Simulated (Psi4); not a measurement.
# C2H3F2 (SMILES [CH2]C(F)F), step by step

Aim: a structure relaxation (U-r2SCAN-D4/def2-SVP), then vibrational wavenumbers of C2H3F2. The job is set up through a Python script.

Program for the calculation: Psi4 1.11.

### Step 1. The system as given

The species is C2H3F2 (7 atoms), meant as a doublet with charge 0. As SMILES, `[CH2]C(F)F`. The coordinates come from a PBE0-D4/def2-TZVP relaxation. This is one conformer, not always the lowest. The run starts from this shape.

Bond lengths: C1–C2 1.473 Å, C2–F3 1.362 Å, C2–F4 1.361 Å, C1–H5 1.081 Å, C1–H6 1.081 Å, C2–H7 1.100 Å. Angles: C1–C2–F3 110.7°, C1–C2–F4 110.7°, F3–C2–F4 107.7°, C1–C2–H7 113.7°, F3–C2–H7 106.8°, F4–C2–H7 106.9°, C2–C1–H5 119.5°, C2–C1–H6 119.4°, H5–C1–H6 120.7°.

### Step 2. A structure relaxation at U-r2SCAN-D4/def2-SVP (density fitting) (run 1)

File calc.py:

```python
import psi4

psi4.set_memory('1600 MB')
psi4.set_num_threads(1)
psi4.core.set_output_file('run.log', False)

geom = psi4.geometry("""
0 2
C     -0.468000     0.743100    -0.025100
C      0.348800    -0.483100    -0.009500
F      0.499900    -0.944400     1.262800
F     -0.245800    -1.466400    -0.738900
H     -1.057400     0.978000    -0.899700
H     -0.376000     1.451700     0.785400
H      1.359700    -0.346900    -0.420900
""")

options = {'basis': 'def2-SVP', 'reference': 'uks', 'geom_maxiter': 60}
psi4.set_options(options)

e = psi4.optimize('r2scan-d4')
print(f'r2scan-d4 energy: {e:.10f} Eh')
print(geom.to_string(dtype='xyz', units='Angstrom'))
for k, v in sorted(psi4.core.scalar_variables().items()):
    print(f'{k:45s} {v:18.10f}')
```

Run with:

```bash
$ python calc.py
```

run.log:

```text
[...]
  Running in c1 symmetry.
[...]
  Nuclear repulsion =  124.039882092912094
[...]
  Multiplicity = 2
[...]
  Nalpha       = 17
  Nbeta        = 16
[...]
    Number of basis functions: 71
[...]
   @DF-UKS iter   1:  -277.16573754570237   -2.72129e-01   6.94811e-03 DIIS/ADIIS
[...]
   @DF-UKS iter   7:  -277.29055785263154   -1.02318e-12   6.55193e-09 DIIS
[...]
   @S^2 Observed:                7.558243228E-01
[...]
  @DF-UKS Final Energy:  -277.29055785263154
   => Energetics <=
    Nuclear Repulsion Energy =            123.4920039843078428
    One-Electron Energy =                -627.7694370824154930
    Two-Electron Energy =                 259.7172279036826694
    DFT Exchange-Correlation Energy =     -32.7296445038836765
    Empirical Dispersion Energy =          -0.0007081543229432
    VV10 Nonlocal Energy =                  0.0000000000000000
    Total Energy =                       -277.2905578526315367
[...]
 Multipole Moments:
 ------------------------------------------------------------------------------------
     Multipole            Electronic (a.u.)      Nuclear  (a.u.)        Total (a.u.)
 ------------------------------------------------------------------------------------
 L = 1.  Multiply by 2.5417464519 to convert [e a0] to [Debye]
 Dipole X            :          0.5056286           -0.3478299            0.1577986
 Dipole Y            :         -4.0633862            4.8414511            0.7780649
 Dipole Z            :          0.8747937           -1.1402343           -0.2654405
 Magnitude           :                                                    0.8371046
[...]
  -Total Gradient:
     Atom            X                  Y                   Z
    ------   -----------------  -----------------  -----------------
       1        0.000008883749     0.000132145476    -0.000045552375
       2        0.000075334849     0.000101431608    -0.000090394460
       3        0.000092459443     0.000083577260    -0.000041812924
       4        0.000094143113     0.000097357865    -0.000059559414
       5        0.000022838090     0.000046498639    -0.000037328323
       6        0.000074539820     0.000078701394    -0.000041138369
       7        0.000084799198     0.000111913003    -0.000050391565
[...]
    Final optimized geometry and variables:
    Molecular point group: c1
    Full point group: C1
    Geometry (in Angstrom), charge = 0, multiplicity = 2:
    C           -0.526993727817     1.367749136613    -0.160963501131
    C            0.297502438962     0.139392645957    -0.147950860518
    F            0.454288359581    -0.318723370440     1.129250015601
    F           -0.297994996451    -0.845070852115    -0.882765774289
    H           -1.106752828708     1.615306812105    -1.052198525575
    H           -0.423457179544     2.090380547397     0.650760649780
    H            1.316453799340     0.287595520958    -0.566820124060
[...]
```

Wall time 2.6 min (1 thread of AMD EPYC, shared host); peak memory 0.95 GiB.

The path in brief:

```csv
step,energy from the first frame kept (eV),largest force (eV/Å)
0,0.0000,0.4070
1,-0.0082,0.0365
2,-0.0083,0.0141
3,-0.0083,0.0080
```

After the run. Bond lengths: C1–C2 1.479 Å, C2–F3 1.366 Å, C2–F4 1.365 Å, C1–H5 1.092 Å, C1–H6 1.092 Å, C2–H7 1.112 Å. Angles: C1–C2–F3 110.5°, C1–C2–F4 110.5°, F3–C2–F4 108.2°, C1–C2–H7 113.4°, F3–C2–H7 107.0°, F4–C2–H7 107.0°, C2–C1–H5 119.4°, C2–C1–H6 119.4°, H5–C1–H6 120.5°.

### Step 3. Vibrational wavenumbers at U-r2SCAN-D4/def2-SVP (density fitting) (run 2)

File c2h3f2.xyz:

```xyz
7
C2H3F2
C     -0.475889     0.743602    -0.022566
C      0.348607    -0.484755    -0.009553
F      0.505393    -0.942871     1.267648
F     -0.246891    -1.469218    -0.744368
H     -1.055649     0.991159    -0.913801
H     -0.372353     1.466233     0.789159
H      1.367558    -0.336552    -0.428422
```

File run.py:

```python
import psi4

psi4.set_memory('1600 MB')
psi4.set_num_threads(1)
psi4.core.set_output_file('output.dat', False)

with open('c2h3f2.xyz') as f:
    atoms = ''.join(f.readlines()[2:])
molecule = psi4.geometry('0 2\n' + atoms + '')

psi4.set_options(dict(basis='def2-SVP', reference='uks', t=298.15, rotational_symmetry_number=1))

energy_value = psi4.frequencies("R2SCAN-D4", molecule=molecule)
print(f'total energy {energy_value:.8f} hartree = {energy_value * 27.211386:.5f} eV')
for k, v in sorted(psi4.core.scalar_variables().items()):
    print(f'{k:45s} {v:18.10f}')
```

Run with:

```bash
$ python run.py
```

output.dat:

```text
Psi4 1.11 release

gradient() will perform analytic gradient computation.

   => Loading Basis Set <=

    Name: DEF2-SVP
    Role: ORBITAL
    Keyword: BASIS

   => R2SCAN-D4(BJ,EEQ)ATM: Empirical Dispersion <=

        a1 =       0.515592
        a2 =       5.773429
       alp =      16.000000
        s6 =       1.000000
        s8 =       0.601875
        s9 =       1.000000
        ga =       3.000000
        gc =       2.000000
        wf =       6.000000

         ---------------------------------------------------------
                                   SCF
                              UKS Reference
                        1 Threads,   1525 MiB Core
         ---------------------------------------------------------

  ==> Geometry <==

    Molecular point group: c1
    Full point group: C1

    Geometry (in Bohr), charge = 0, multiplicity = 2:

[... 148 lines left out ...]
   @DF-UKS iter   3:  -277.29002822495386   -1.22692e-01   4.37625e-04 ADIIS/DIIS
[... 21 lines left out ...]
   @S^2 Observed:                7.558243250E-01
[... 84 lines left out ...]
 Dipole Z            :          0.8747934           -1.1402339           -0.2654404
[... 180 lines left out ...]
   @DF-UKS iter  10:  -277.29055574139284   -1.27886e-09   3.49604e-07 DIIS
[... 31 lines left out ...]
    Two-Electron Energy =                 259.7121045465198677
[... 163 lines left out ...]
   @DF-UKS iter   4:  -277.29037191081665   -3.44058e-04   2.86402e-04 ADIIS/DIIS
[... 21 lines left out ...]
   @S   Expected:                5.000000000E-01
[... 128 lines left out ...]
    Weights Tolerance      =       1.00E-15
[... 1 line left out ...]
  -Total Gradient:
     Atom            X                  Y                   Z
    ------   -----------------  -----------------  -----------------
       1        0.000432717880    -0.000003397329     0.000429570119
       2        0.000689476900     0.000120660772    -0.000323459100
       3        0.000069935668     0.000078028048    -0.000052982260
       4        0.000190231784     0.000170484136    -0.000020658420
       5       -0.000281066794     0.000213013682    -0.000425649686
       6        0.000006192098     0.000056372547    -0.000141740528
       7       -0.000655231212     0.000014844846     0.000170215538

	total time  =          4 seconds =       0.07 minutes

    Psi4 run time: 0:00:45.19

[set-up sections that repeat, and orbital energies of the middle runs, are left out above]
```

It took 17 min on 1 thread of AMD EPYC, shared host.

Time ran out before the run finished.

### Step 4. Results

| quantity | value |
| --- | --- |
| run 1, U-r2SCAN-D4/def2-SVP: total energy at the end | -277.29056 Eh |
| run 1, U-r2SCAN-D4/def2-SVP: dipole moment | 2.13 D |
| run 1, U-r2SCAN-D4/def2-SVP: HOMO energy (highest over α and β) | -6.38 eV |
| run 1, U-r2SCAN-D4/def2-SVP: LUMO energy (lowest over α and β) | -2.71 eV |
| run 1, U-r2SCAN-D4/def2-SVP: dispersion energy | -1.86 kJ/mol |
| run 1, U-r2SCAN-D4/def2-SVP: ⟨S²⟩ | 0.756 |
| run 2, U-r2SCAN-D4/def2-SVP | no result (timeout) |

What this shows: The optimisation (run 1, U-r2SCAN-D4/def2-SVP) took 4 steps and changed the energy by -0.008 eV. 1 of the 2 runs did not end normally.
